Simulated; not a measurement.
Reactions of `NCC1CO1`.

Program: an electronic-structure code. Geometries: PBE0-D4/def2-TZVP. ΔE: electronic, gas phase. CCSD(T)/CBS is the MP2 limit (def2-TZVPP, def2-QZVPP) plus CCSD(T) − MP2 in def2-TZVPP, frozen cores. This one scheme is used for every species. DFT in def2-TZVPP. B3LYP here is the variant with VWN-RPA as its local correlation; programs differ in this. One conformer a species, not always the lowest.

```json
{"reaction": "`NCC1CO1` + H₂O → `OCC1CO1` + NH₃", "ωB97M-V (kcal/mol)": "1.1", "B3LYP-D4 (kcal/mol)": "1.0", "r2SCAN-D4 (kcal/mol)": "0.8", "CCSD/CBS(def2) (kcal/mol)": "2.1"}
{"reaction": "`NCC1CO1` + CH₃OH → `COC1CO1` + CH₃NH₂", "ωB97M-V (kcal/mol)": "3.4", "B3LYP-D4 (kcal/mol)": "2.7", "r2SCAN-D4 (kcal/mol)": "2.7", "CCSD/CBS(def2) (kcal/mol)": "4.7"}
{"reaction": "`NCC1CO1` + NH₃ → `NCN` + `C1CO1`", "ωB97M-V (kcal/mol)": "9.4", "B3LYP-D4 (kcal/mol)": "8.8", "r2SCAN-D4 (kcal/mol)": "9.5", "CCSD/CBS(def2) (kcal/mol)": "9.7"}
{"reaction": "`NCC1CO1` + H₂ → CH₃NH₂ + `C1CO1`", "ωB97M-V (kcal/mol)": "-8.5", "B3LYP-D4 (kcal/mol)": "-9.1", "r2SCAN-D4 (kcal/mol)": "-7.9", "CCSD/CBS(def2) (kcal/mol)": "-9.5"}
```

**Question.** Give the CCSD(T)/CBS values in the same order. (Best estimate.)

**Answer.** Computed: 2.1, 4.6, 10.0, -8.3 kcal/mol.

Largest T1 diagnostic: 0.012, for `COC1CO1`.

Wall-clock times of runs on species here (2 to 12 atoms): PBE0-D4/def2-TZVPP single point (10 runs), 0.05 to 3.4 s each; PBE0-D4/def2-TZVP vibrational analysis (8 runs), 0.15 to 92 s each. They ran on 2 to 4 threads of various AMD EPYC and Arm Neoverse processors (where recorded). Some hosts were shared, and the program was a development build.
